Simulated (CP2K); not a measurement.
# PM6 run of C4H8N+ (SMILES CC#[N+]CC), part 2 of 2

CP2K 2026.2. The steps go on from the part before.

### Step 3. Doublet [C4H8N]2+ at the same level

Input file calc.inp:

```
&FORCE_EVAL
  METHOD QUICKSTEP
  &DFT
    CHARGE 2
    MULTIPLICITY 2
    SPIN_POLARIZED T
    &QS
      METHOD PM6
      EPS_DEFAULT 1.0E-10
      &SE
        &COULOMB
          CUTOFF [angstrom] 50
          RC_RANGE [angstrom] 0
        &END COULOMB
        &EXCHANGE
          CUTOFF [angstrom] 50
          RC_RANGE [angstrom] 0
        &END EXCHANGE
      &END SE
    &END QS
    &POISSON
      PERIODIC NONE
      POISSON_SOLVER ANALYTIC
    &END POISSON
    &SCF
      SCF_GUESS ATOMIC
      EPS_SCF 1.0E-07
      MAX_SCF 100
      ADDED_MOS 4
      &DIAGONALIZATION
        ALGORITHM STANDARD
      &END DIAGONALIZATION
      &MIXING
        METHOD DIRECT_P_MIXING
        ALPHA 0.4
      &END MIXING
    &END SCF
    &PRINT
      &MOMENTS
        PERIODIC F
        REFERENCE COM
        MAX_MOMENT 1
      &END MOMENTS
      &MO ON
        ENERGIES T
        OCCUPATION_NUMBERS T
        NDIGITS 6
        &EACH
          QS_SCF 0
        &END EACH
        ADD_LAST NUMERIC
      &END MO
      &HIRSHFELD OFF
      &END HIRSHFELD
    &END PRINT
  &END DFT
  &SUBSYS
    &CELL
      ABC 21.4 19.1 20.3
      PERIODIC NONE
    &END CELL
    &COORD
      C     -2.328600     0.085250     1.175150
      C     -1.019110     0.232570     0.697570
      N      0.060020     0.370460     0.324240
      C      1.342310     0.464640    -0.195740
      C      1.567620    -0.583010    -1.283270
      H     -2.314840    -0.215460     2.225760
      H     -2.852220    -0.679230     0.595300
      H     -2.869630     1.030560     1.083270
      H      1.462350     1.476190    -0.596640
      H      2.045060     0.326310     0.632060
      H      1.451240    -1.588230    -0.887550
      H      0.875710    -0.442810    -2.109170
      H      2.580090    -0.477250    -1.660980
    &END COORD
    &TOPOLOGY
      &CENTER_COORDINATES
      &END CENTER_COORDINATES
    &END TOPOLOGY
  &END SUBSYS
  &PRINT
    &FORCES ON
    &END FORCES
  &END PRINT
&END FORCE_EVAL

&GLOBAL
  PROJECT_NAME calc
  RUN_TYPE ENERGY_FORCE
  PRINT_LEVEL MEDIUM
&END GLOBAL
```

The run is started by

```console
$ OMP_NUM_THREADS=1 cp2k.psmp -i calc.inp > calc.out 2>&1
```

The log of the run:

```text
CP2K| version string:                                       CP2K version 2026.2
 CP2K| Input file name                                                  calc.inp

 GLOBAL| Basis set file name                                           BASIS_SET
 GLOBAL| Potential file name                                           POTENTIAL
 GLOBAL| Coordinate file name                                      __STD_INPUT__
 GLOBAL| Method name                                                        CP2K
 GLOBAL| Project name                                                       calc
 GLOBAL| Run type                                                   ENERGY_FORCE
 GLOBAL| FFT library                                                       FFTW3
 GLOBAL| Diagonalization library                                       ScaLAPACK
 GLOBAL| Global print level                                               MEDIUM
 GLOBAL| Total number of message passing processes                             1
 GLOBAL| Number of threads for this process                                    1
 GLOBAL| CPU model name           Intel(R) Xeon(R) Platinum 8259CL CPU @ 2.50GHz

 CELL| Volume [angstrom^3]:                                          8297.422000
 CELL| Vector a [angstrom]:      21.400     0.000     0.000   |a| =    21.400000
 CELL| Vector b [angstrom]:       0.000    19.100     0.000   |b| =    19.100000
 CELL| Vector c [angstrom]:       0.000     0.000    20.300   |c| =    20.300000
 CELL| Angle (b,c), alpha [degree]:                                    90.000000
 CELL| Angle (a,c), beta  [degree]:                                    90.000000
 CELL| Angle (a,b), gamma [degree]:                                    90.000000
 CELL| Numerically orthorhombic:                                             YES
 CELL| Periodicity                                                          NONE

 GENERATE|  Preliminary Number of Bonds generated:                             0
 GENERATE|  Achieved consistency in connectivity generation.

                                   2008 - 2015

 SEMIEMPIRICAL|                             Coulomb Integral cutoff/taper values
 SEMIEMPIRICAL| Cutoff [a.u.]                                             94.486
 SEMIEMPIRICAL| Taper  [a.u.]                                             94.486
 SEMIEMPIRICAL| Range  [a.u.]                                              0.000

 SEMIEMPIRICAL|                            Exchange Integral cutoff/taper values
 SEMIEMPIRICAL| Cutoff [a.u.]                                             94.486
 SEMIEMPIRICAL| Taper  [a.u.]                                             94.486
 SEMIEMPIRICAL| Range  [a.u.]                                              0.000

 ATOMIC KIND INFORMATION

  1. Atomic kind: C                                     Number of atoms:       4

     Orbital Basis Set                                             Carbon_STO-6G

       Number of orbital shell sets:                                           2
       Number of orbital shells:                                               2
       Number of primitive Cartesian functions:                               12
       Number of Cartesian basis functions:                                    4
       Number of spherical basis functions:                                    4
       Norm type:                                                              2

     AE Potential information for                                         Carbon
       Gaussian exponent of the core charge distribution:               3.373250
       Electronic configuration (s p d ...):                       2   2   0   0

  2. Atomic kind: N                                     Number of atoms:       1

     Orbital Basis Set                                           Nitrogen_STO-6G

       Number of orbital shell sets:                                           2
       Number of orbital shells:                                               2
       Number of primitive Cartesian functions:                               12
       Number of Cartesian basis functions:                                    4
       Number of spherical basis functions:                                    4
       Norm type:                                                              2

     AE Potential information for                                       Nitrogen
       Gaussian exponent of the core charge distribution:               3.555556
       Electronic configuration (s p d ...):                       2   3   0   0

  3. Atomic kind: H                                     Number of atoms:       8

     Orbital Basis Set                                           Hydrogen_STO-6G

       Number of orbital shell sets:                                           1
       Number of orbital shells:                                               1
       Number of primitive Cartesian functions:                                6
       Number of Cartesian basis functions:                                    1
       Number of spherical basis functions:                                    1
       Norm type:                                                              2

     AE Potential information for                                       Hydrogen
       Gaussian exponent of the core charge distribution:              12.500000
       Electronic configuration (s p d ...):                       1   0   0   0

 MOLECULE KIND INFORMATION

 All atoms are their own molecule, skipping detailed information

 TOTAL NUMBERS AND MAXIMUM NUMBERS

  Total number of            - Atomic kinds:                                   3
                             - Atoms:                                         13
                             - Shell sets:                                    18
                             - Shells:                                        18
                             - Primitive Cartesian functions:                108
                             - Cartesian basis functions:                     28
                             - Spherical basis functions:                     28

  Maximum angular momentum of the orbital basis functions:                     1

 MODULE QUICKSTEP: ATOMIC COORDINATES IN ANGSTROM

   Atom Kind Element         X             Y             Z       Z(eff)     Mass
      1    1 C     6      8.516170      9.691270     11.266855   4.0000  12.0107
      2    1 C     6      9.825660      9.838590     10.789275   4.0000  12.0107
      3    2 N     7     10.904790      9.976480     10.415945   5.0000  14.0067
[... 9 lines of this table left out ...]
     13    3 H     1     13.424860      9.128770      8.430725   1.0000   1.0079

 SCF PARAMETERS         Density guess:                                    ATOMIC
                        --------------------------------------------------------
                        max_scf:                                             100
                        max_scf_history:                                       0
                        max_diis:                                              4
                        --------------------------------------------------------
                        eps_scf:                                        1.00E-07
                        eps_scf_history:                                0.00E+00
                        eps_diis:                                       1.00E-01
                        eps_eigval:                                     1.00E-05
                        --------------------------------------------------------
                        level_shift [a.u.]:                             0.000000
                        added MOs                                         4    4
                        --------------------------------------------------------
                        Mixing method:                           DIRECT_P_MIXING
                        --------------------------------------------------------
                        No outer SCF

 PW_GRID| Information for grid number                                          1
 PW_GRID| Cutoff [a.u.]                                                      1.0
 PW_GRID| spherical cutoff:                                                   NO
 PW_GRID|   Bounds   1            -10       9                Points:          20
 PW_GRID|   Bounds   2             -9       8                Points:          18
 PW_GRID|   Bounds   3             -9       8                Points:          18
 PW_GRID| Volume element (a.u.^3)   8.641         Volume (a.u.^3)     55993.7798
 PW_GRID| Grid span                                                    FULLSPACE

 POISSON| Solver                                                        ANALYTIC
 POISSON| Periodicity                                                       NONE

 Extrapolation method: initial_guess

 Spin 1

 Number of electrons:                                                         14
 Number of occupied orbitals:                                                 14
 Number of molecular orbitals:                                                18

 Spin 2

 Number of electrons:                                                         13
 Number of occupied orbitals:                                                 13
 Number of molecular orbitals:                                                17

 Number of orbital functions:                                                 28
 Number of independent orbital functions:                                     28

 SCF WAVEFUNCTION OPTIMIZATION

  Step     Update method      Time    Convergence         Total energy    Change
  ------------------------------------------------------------------------------
     1 P_Mix/Diag. 0.40E+00    0.0     0.39671741       -18.7151227663 -1.87E+01
     2 P_Mix/Diag. 0.40E+00    0.0     0.27061513       -21.6682274173 -2.95E+00
     3 P_Mix/Diag. 0.40E+00    0.0     0.16932403       -23.8462504871 -2.18E+00
     4 P_Mix/Diag. 0.40E+00    0.0     0.10473712       -25.3040986577 -1.46E+00
     5 P_Mix/Diag. 0.40E+00    0.0     0.06458723       -26.2345704251 -9.30E-01
     6 DIIS/Diag.  0.29E-02    0.0     0.04263768       -26.8135206930 -5.79E-01
     7 DIIS/Diag.  0.86E-03    0.0     0.00339818       -27.7138089600 -9.00E-01
     8 DIIS/Diag.  0.11E-02    0.0     0.00346603       -27.7136938292  1.15E-04
     9 DIIS/Diag.  0.17E-02    0.0     0.00299707       -27.7134967222  1.97E-04
    10 DIIS/Diag.  0.25E-02    0.0     0.00721638       -27.7135068579 -1.01E-05
    11 DIIS/Diag.  0.26E-03    0.0     0.00189099       -27.7139153394 -4.08E-04
    12 DIIS/Diag.  0.24E-03    0.0     0.00284025       -27.7139331494 -1.78E-05
    13 DIIS/Diag.  0.14E-03    0.0     0.00179502       -27.7139468433 -1.37E-05
    14 DIIS/Diag.  0.51E-04    0.0     0.00061044       -27.7139501313 -3.29E-06
    15 DIIS/Diag.  0.16E-04    0.0     0.00012408       -27.7139504820 -3.51E-07
    16 DIIS/Diag.  0.73E-05    0.0     0.00003797       -27.7139505051 -2.32E-08
    17 DIIS/Diag.  0.38E-05    0.0     0.00002217       -27.7139505074 -2.30E-09
    18 DIIS/Diag.  0.20E-05    0.0     0.00001306       -27.7139505086 -1.20E-09
    19 DIIS/Diag.  0.18E-05    0.0     0.00001749       -27.7139505093 -6.25E-10
    20 DIIS/Diag.  0.13E-05    0.0     0.00001180       -27.7139505098 -5.84E-10
    21 DIIS/Diag.  0.10E-05    0.0     0.00001732       -27.7139505101 -2.88E-10
    22 DIIS/Diag.  0.85E-06    0.0     0.00000921       -27.7139505104 -3.12E-10
    23 DIIS/Diag.  0.67E-06    0.0     0.00000477       -27.7139505106 -1.21E-10
    24 DIIS/Diag.  0.56E-06    0.0     0.00000381       -27.7139505106 -4.31E-11
    25 DIIS/Diag.  0.46E-06    0.0     0.00000783       -27.7139505106 -2.90E-11
    26 DIIS/Diag.  0.26E-06    0.0     0.00000548       -27.7139505107 -3.81E-11
    27 DIIS/Diag.  0.18E-06    0.0     0.00000183       -27.7139505107 -1.30E-11
    28 DIIS/Diag.  0.17E-06    0.0     0.00000137       -27.7139505107 -2.90E-12
    29 DIIS/Diag.  0.16E-06    0.0     0.00000302       -27.7139505107 -1.21E-12
    30 DIIS/Diag.  0.14E-06    0.0     0.00000130       -27.7139505107  5.47E-13
    31 DIIS/Diag.  0.14E-06    0.0     0.00000041       -27.7139505107 -1.61E-12
    32 DIIS/Diag.  0.13E-06    0.0     0.00000018       -27.7139505107 -9.09E-13
    33 DIIS/Diag.  0.12E-06    0.0     0.00000038       -27.7139505107 -4.19E-13
    34 DIIS/Diag.  0.11E-06    0.0     0.00000035       -27.7139505107 -3.77E-13
    35 DIIS/Diag.  0.10E-06    0.0     0.00000014       -27.7139505107 -4.05E-13
    36 DIIS/Diag.  0.93E-07    0.0     0.00000013       -27.7139505107 -4.19E-13
    37 DIIS/Diag.  0.87E-07    0.0     0.00000012       -27.7139505107 -2.91E-13
    38 DIIS/Diag.  0.81E-07    0.0     0.00000013       -27.7139505107 -2.49E-13
    39 DIIS/Diag.  0.75E-07    0.0     0.00000011       -27.7139505107 -3.27E-13
    40 DIIS/Diag.  0.70E-07    0.0     0.00000010       -27.7139505107 -1.42E-13

  *** SCF run converged in    40 steps ***

  Core-core repulsion energy [eV]:                           2168.98086450459641
  Core Hamiltonian energy [eV]:                             -1191.45254463095807
  Two-electron integral energy [eV]:                        -3463.32653080396176
  Electronic energy [eV]:                                   -2923.11581003293850

  Total energy [eV]:                                         -754.13494552834243

  Atomic reference energy [eV]:                               778.35038767674655
  Heat of formation [kcal/mol]:                               558.42140617748260

 MO| ALPHA EIGENVALUES AND OCCUPATION NUMBERS
 MO|
 MO|  Index      Eigenvalue [a.u.]        Eigenvalue [eV]             Occupation
 MO|      1              -1.677029             -45.634282               1.000000
 MO|      2              -1.502350             -40.881025               1.000000
 MO|      3              -1.380322             -37.560482               1.000000
[... 14 lines of this table left out ...]
 MO|     18              -0.295444              -8.039436               0.000000
 MO| Sum:                                                              14.000000
 MO| E(Fermi):           -0.841748 a.u.        -22.905131 eV
 MO| Band gap:            0.451719 a.u.         12.291901 eV

 MO| BETA EIGENVALUES AND OCCUPATION NUMBERS
 MO|
 MO|  Index      Eigenvalue [a.u.]        Eigenvalue [eV]             Occupation
 MO|      1              -1.671177             -45.475032               1.000000
 MO|      2              -1.494411             -40.664994               1.000000
 MO|      3              -1.376954             -37.468822               1.000000
[... 13 lines of this table left out ...]
 MO|     17              -0.371992             -10.122423               0.000000
 MO| Sum:                                                              13.000000
 MO| E(Fermi):           -0.837556 a.u.        -22.791054 eV
 MO| Band gap:            0.242358 a.u.          6.594889 eV

 POPULATION ANALYSIS

 # Atom  Element  Kind  Atomic population (alpha,beta)   Net charge  Spin moment
      1     C        1           2.252186     2.229890    -0.482076     0.022297
      2     C        1           1.772187     1.689370     0.538443     0.082816
      4     C        1           2.088277     1.872495     0.039227     0.215782
[... 9 lines of this table left out ...]
     13     H        3           0.367275     0.372878     0.259847    -0.005603
 # Total charge and spin        14.000000    13.000000     2.000000

 SE_DIPOLE| Dipole type                                             non-periodic
 SE_DIPOLE| Moment [a.u.]          -0.67980393      -0.10213232       0.22661584
 SE_DIPOLE| Moment [Debye]         -1.72788908      -0.25959443       0.57599997
 SE_DIPOLE| Derivative [a.u.]       0.00000000       0.00000000       0.00000000

 ENERGY| Total FORCE_EVAL ( QS ) energy [hartree]            -27.713950510703199

 FORCES| Atomic forces [hartree/bohr]
 FORCES|   Atom     x               y               z               |f|
 FORCES|      1  2.59616349E-02 -2.79471017E-04 -1.43419121E-02   2.96610019E-02
 FORCES|      2 -5.04010769E-02 -4.83178512E-03  1.97210392E-02   5.43372256E-02
 FORCES|      3  2.92644218E-02  6.95749868E-03 -7.32861517E-03   3.09600028E-02
[... 10 lines of this table left out ...]
 FORCES| Sum    -6.93889390E-17  3.60822483E-16  4.57966998E-16
 FORCES| Total atomic force                                       5.87146881E-16

 MEMORY| Estimated peak process memory [MiB]                                 188

 -------------------------------------------------------------------------------
 ----                             MULTIGRID INFO                            ----
 -------------------------------------------------------------------------------
 total grid count     :           930              cutoff [a.u.]            1.00

 -------------------------------------------------------------------------------
 -                                                                             -
 -                                T I M I N G                                  -
 -                                                                             -
 -------------------------------------------------------------------------------
 SUBROUTINE                       CALLS  ASD         SELF TIME        TOTAL TIME
                                MAXIMUM       AVERAGE  MAXIMUM  AVERAGE  MAXIMUM
 CP2K                                 1  1.0    0.005    0.005    0.244    0.244
 qs_forces                            1  2.0    0.000    0.000    0.231    0.231
 qs_energies                          1  3.0    0.000    0.000    0.224    0.224
 scf_env_do_scf                       1  4.0    0.000    0.000    0.221    0.221
 scf_env_do_scf_inner_loop           40  5.0    0.004    0.004    0.221    0.221
 qs_scf_new_mos                      40  6.0    0.001    0.001    0.168    0.168
 calculate_dm_sparse                 80  7.0    0.001    0.001    0.095    0.095
 cp_dbcsr_plus_fm_fm_t               80  8.0    0.001    0.001    0.094    0.094
 dbcsr_multiply_generic              80  9.0    0.004    0.004    0.069    0.069
 rebuild_ks_matrix                   41  6.9    0.000    0.000    0.043    0.043
 build_se_fock_matrix                41  7.9    0.001    0.001    0.043    0.043
 qs_ks_update_qs_env                 40  6.0    0.000    0.000    0.042    0.042
 make_m2s                           160 10.0    0.002    0.002    0.036    0.036
 build_fock_matrix_coulomb           41  8.9    0.010    0.010    0.031    0.031
 dbcsr_complete_redistribute        240  9.3    0.014    0.014    0.031    0.031
 -------------------------------------------------------------------------------

 -------------------------------------------------------------------------------
```

Wall time 1.4 s (1 thread of Intel Xeon Platinum 8259CL at 2.50GHz (Skylake/Cascade Lake), shared host); peak memory 0.19 GiB.

### Step 4. Outcome

This closing draws on all 2 parts.

Level: PM6.

```
                                                    quantity           value
                                singlet C4H8N+: total energy    -28.32320 Eh
   singlet C4H8N+: heat of formation at this unrelaxed shape  176.1 kcal/mol
                    singlet C4H8N+: largest force on an atom      2.269 eV/Å
                             doublet [C4H8N]2+: total energy    -27.71395 Eh
       doublet [C4H8N]2+: HOMO energy (highest over α and β)       -22.79 eV
        doublet [C4H8N]2+: LUMO energy (lowest over α and β)       -16.20 eV
doublet [C4H8N]2+: heat of formation at this unrelaxed shape  558.4 kcal/mol
                 doublet [C4H8N]2+: largest force on an atom      4.914 eV/Å
        vertical ionisation energy (to the doublet dication)       16.578 eV
```

The vertical ionisation energy comes to 16.58 eV (1600 kJ/mol). The largest force (singlet C4H8N+) is 2.27 eV/Å: the shape isn't a stationary point for this species at this level.
